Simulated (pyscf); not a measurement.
# Routes from H₃C–Al(CH₃)–NH₂ + H atom (H•)

Candidate steps break at most two bonds and form at most two. Each was searched with GFN2-xTB (tblite) first. Single points on ωB97X-D3(BJ)/def2-SVP structures (PySCF, gas phase). Energies: ωB97M-D3(BJ)/def2-TZVP, kcal/mol, from the separated reactants, doublet surface; ΔG‡ with ideal gas, 1 atm, RRHO with modes under 100 cm⁻¹ raised to 100, one conformer, R ln 2 for chiral ones without a mode under 150 cm⁻¹.

| products | type | ΔE‡ | ΔE | ΔG‡ 298 K | ΔG‡ 900 K | ν‡ (cm⁻¹) |
|---|---|---|---|---|---|---|
| [H₃C–Al(CH₃)–NH]• + H₂ | hydrogen abstraction | 19.0 | +12.7 | 22.7 | 35.2 | 985i |
| CH₄ + [H₃C–Al–NH₂]• | substitution at C | 24.7 | -23.1 | 32.0 | 45.8 | 1647i |

Plain bond fissions and candidates not yet searched are not listed, and one of them may be faster. Each barrier is that of the saddle found; lower ones may exist.
